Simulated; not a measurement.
The input, for the program:

```yaml
crystal:
  periodic: [false, false, false]
  atoms:
    - {symbol: Ge, position_ang: [0.006315, -0.053080, 0.287324]}
    - {symbol: N, position_ang: [0.006315, 0.196668, -1.407157]}
    - {symbol: H, position_ang: [0.006315, 1.383100, 0.948239]}
    - {symbol: H, position_ang: [-0.549172, -0.290741, -2.100638]}
basis:
  gaussian: {orbitals: def2-TZVPP}
magnetization: {spin_polarized: false, initial_magnetization: 1}
correlation: {method: fci, electrons: all}
```

```sh
$ dft run in.yaml --threads 1 --pin off --events-out ev --progress --plain --max-ram 2393MiB
```

Problem. One thing in this input was set wrong on purpose, beside settings that are merely unusual. What is the gravest fault, and what does the program do?

Solution. Too large for memory. How the run ends: out of memory.
```
1317 factors; integrals over basis functions are off by at most 1.9e-7 eV
mean field evaluation 1: about -57980.1347 eV, gradient 4.2e1 eV
mean field evaluation 2: about -57980.1362 eV, gradient 4.2e1 eV
mean field evaluation 4: about -57984.7536 eV, gradient 5.0e0 eV
mean field evaluation 8: about -57984.9900 eV, gradient 1.8e0 eV
mean field evaluation 16: about -57985.2969 eV, gradient 2.0e-2 eV
mean field evaluation 32: about -57985.2933 eV, gradient 4.5e-1 eV
mean field -57985.29692420 eV, -2130.9203581186 hartree, gradient 1.9e-6 eV, S^2 0.750000; 5 other end points of the search recorded, 0 dependent functions left out
mean field evaluation 64: about -57984.5545 eV, gradient 5.7e0 eV
reference -57985.29692420 eV, -2130.9203581186 hartree; 21, 20 occupied and 86, 87 virtual orbitals, 1317 factors
Error: with its determinants' occupation strings, the run needs more than 1.7e10 GiB of memory, and 2.33 GiB are given
refused for memory
```

Run time: the run behind this (4 atoms in its input) lasted 11 s of wall time on one thread of Intel Xeon Platinum 8488C. The host was shared with other jobs. The program was a development build.
